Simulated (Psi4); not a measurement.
# C2H3O (SMILES [CH2]C=O) at UMN15/cc-pVTZ-DK (sfX2C, sweep point 2)

What is the vertical ionisation energy of C2H3O at UMN15/cc-pVTZ-DK (sfX2C, sweep point 2)? 

The calculation is run with Psi4 1.11.

## 1. The molecule

C2H3O: 6 atoms, total charge 0, spin state doublet. As SMILES, `[CH2]C=O`. Geometry: relaxed at PBE0-D4/def2-TZVP.

Bond lengths: C1–C2 1.420 Å, C2–O3 1.226 Å, C1–H4 1.083 Å, C1–H5 1.083 Å, C2–H6 1.106 Å. Angles: C1–C2–O3 123.0°, C1–C2–H6 116.8°, O3–C2–H6 120.2°, C2–C1–H4 119.2°, C2–C1–H5 121.2°, H4–C1–H5 119.6°.

## 2. A single-point energy at UMN15/cc-pVTZ-DK (sfX2C, sweep point 2)

job.py

```python
import psi4

psi4.set_memory(1600000000)
psi4.set_num_threads(1)
psi4.core.set_output_file('run.log', False)

molecule = psi4.geometry("""
0 2
C     -0.483100     0.229300    -0.482100
C      0.492600    -0.230000     0.442100
O      0.261700    -1.089200     1.286000
H     -1.481200    -0.191000    -0.450100
H     -0.245800     0.990500    -1.215600
H      1.497900     0.226500     0.373600
symmetry c1
""")

psi4.set_options({
    'basis': 'cc-pVTZ-DK',
    'reference': 'uks',
    'puream': True,
    'scf_type': 'pk',
    'dft_radial_points': 99,
    'dft_spherical_points': 590,
    'maxiter': 150,
    'relativistic': 'x2c',
})

energy_value = psi4.energy("mn15")
print(f'total energy {energy_value:.8f} hartree = {energy_value * 27.211386:.5f} eV')
```

On the command line:

```
$ python job.py
```

run.log:

```text
[...]
  Running in c1 symmetry.
[...]
  Nuclear repulsion =   63.819195237611453
[...]
  Multiplicity = 2
[...]
  Nalpha       = 12
  Nbeta        = 11
[...]
    Number of basis functions: 132
[...]
    WARNING: The X2C and Dirac Hamiltonians have substatially different eigenvalues!
             This is probably caused by the recontraction of the basis set.
[...]
   @UKS iter   1:  -153.00601786735535   -4.89065e-01   4.47890e-03 DIIS/ADIIS
[...]
   @UKS iter  10:  -153.15834535309853   -2.72535e-07   7.27657e-07 DIIS
[...]
   @S^2 Observed:                7.699091670E-01
[...]
    Orbital Energies [Eh]
    ---------------------
    Alpha Occupied:
       1A    -18.853863     2A    -10.142326     3A    -10.104778
       4A     -1.092952     5A     -0.812550     6A     -0.629371
       7A     -0.549276     8A     -0.502653     9A     -0.465459
      10A     -0.461075    11A     -0.321760    12A     -0.305605
    Alpha Virtual:
      13A      0.033036    14A      0.097177    15A      0.116369
      16A      0.157705    17A      0.212902    18A      0.246196
      19A      0.299895    20A      0.312041    21A      0.376090
      22A      0.388111    23A      0.400529    24A      0.468051
      25A      0.502252    26A      0.511898    27A      0.520257
[...]
  @UKS Final Energy:  -153.15834535309853
   => Energetics <=
    Nuclear Repulsion Energy =             63.8191952376114529
    One-Electron Energy =                -333.8265875433509109
    Two-Electron Energy =                 128.5720961783040082
    DFT Exchange-Correlation Energy =     -11.7230492256630541
    Empirical Dispersion Energy =           0.0000000000000000
    VV10 Nonlocal Energy =                  0.0000000000000000
    Total Energy =                       -153.1583453530985253
[...]
 Multipole Moments:
 ------------------------------------------------------------------------------------
     Multipole            Electronic (a.u.)      Nuclear  (a.u.)        Total (a.u.)
 ------------------------------------------------------------------------------------
 L = 1.  Multiply by 2.5417464519 to convert [e a0] to [Debye]
 Dipole X            :          0.4103613           -0.4799883           -0.0696270
 Dipole Y            :         -1.2715013            2.0303630            0.7588617
 Dipole Z            :          1.5724317           -2.4354755           -0.8630438
 Magnitude           :                                                    1.1513313
[...]
```

On the terminal:

```text
total energy -153.15834535 hartree = -4167.65085 eV
```

Run time: 98 s. Hardware: 1 thread of Intel Xeon Platinum 8259CL at 2.50GHz (Skylake/Cascade Lake), shared host; peak memory 0.96 GiB.

## 3. The singlet cation at the same level

job.py

```python
import psi4

psi4.set_memory('1600 MB')
psi4.set_num_threads(1)
psi4.core.set_output_file('c2h3o.out', False)

molecule = psi4.geometry("""
1 1
C     -0.483100     0.229300    -0.482100
C      0.492600    -0.230000     0.442100
O      0.261700    -1.089200     1.286000
H     -1.481200    -0.191000    -0.450100
H     -0.245800     0.990500    -1.215600
H      1.497900     0.226500     0.373600
units angstrom
symmetry c1
""")

psi4.set_options({
    'puream': True,
    'scf_type': 'pk',
    'dft_radial_points': 99,
    'dft_spherical_points': 590,
    'relativistic': 'x2c',
})

result = psi4.energy('mn15/cc-pVTZ-DK', molecule=molecule)
print('E =', round(result, 9))
```

On the command line:

```
$ python job.py
```

c2h3o.out:

```text
[...]
  Running in c1 symmetry.
[...]
  Nuclear repulsion =   63.819195237611453
[...]
  Multiplicity = 1
[...]
  Nalpha       = 11
  Nbeta        = 11
[...]
    Number of basis functions: 132
[...]
    WARNING: The X2C and Dirac Hamiltonians have substatially different eigenvalues!
             This is probably caused by the recontraction of the basis set.
[...]
   @RKS iter   1:  -152.71521890937626   -1.98266e-01   2.99110e-03 DIIS/ADIIS
[...]
   @RKS iter   8:  -152.77627797620735   -1.20318e-07   8.39285e-07 DIIS
[...]
    Orbital Energies [Eh]
    ---------------------
    Doubly Occupied:
       1A    -19.175178     2A    -10.477354     3A    -10.427626
       4A     -1.384932     5A     -1.119118     6A     -0.915225
       7A     -0.846671     8A     -0.795029     9A     -0.748570
      10A     -0.726168    11A     -0.605624
[...]
  @RKS Final Energy:  -152.77627797620735
   => Energetics <=
    Nuclear Repulsion Energy =             63.8191952376114529
    One-Electron Energy =                -326.8191848614632136
    Two-Electron Energy =                 121.7430564230893140
    DFT Exchange-Correlation Energy =     -11.5193447754448819
    Empirical Dispersion Energy =           0.0000000000000000
    VV10 Nonlocal Energy =                  0.0000000000000000
    Total Energy =                       -152.7762779762073535
[...]
 Multipole Moments:
 ------------------------------------------------------------------------------------
     Multipole            Electronic (a.u.)      Nuclear  (a.u.)        Total (a.u.)
 ------------------------------------------------------------------------------------
 L = 1.  Multiply by 2.5417464519 to convert [e a0] to [Debye]
 Dipole X            :         -0.0268171           -0.4799883           -0.5068054
 Dipole Y            :         -0.7404231            2.0303630            1.2899400
 Dipole Z            :          0.8011959           -2.4354755           -1.6342796
 Magnitude           :                                                    2.1428175
[...]
```

The script printed:

```text
E = -152.776277976
```

Wall time 51 s (1 thread of Intel Xeon Platinum 8259CL at 2.50GHz (Skylake/Cascade Lake), shared host); peak memory 0.96 GiB.

## 4. Summary of results

Level: UMN15/cc-pVTZ-DK (sfX2C, sweep point 2).

```
                                          quantity          value
                       doublet C2H3O: total energy  -153.15835 Eh
                      doublet C2H3O: dipole moment         2.93 D
 doublet C2H3O: HOMO energy (highest over α and β)       -8.32 eV
  doublet C2H3O: LUMO energy (lowest over α and β)       -2.91 eV
                               doublet C2H3O: ⟨S²⟩          0.770
                      singlet cation: total energy  -152.77628 Eh
                       singlet cation: HOMO energy      -16.48 eV
                       singlet cation: LUMO energy      -12.40 eV
                     singlet cation: HOMO–LUMO gap        4.08 eV
vertical ionisation energy (to the singlet cation)      10.397 eV
```

In words: The vertical ionisation energy comes to 10.40 eV (240 kcal/mol). Only the singlet of the ionised species was computed; a triplet could lie lower.
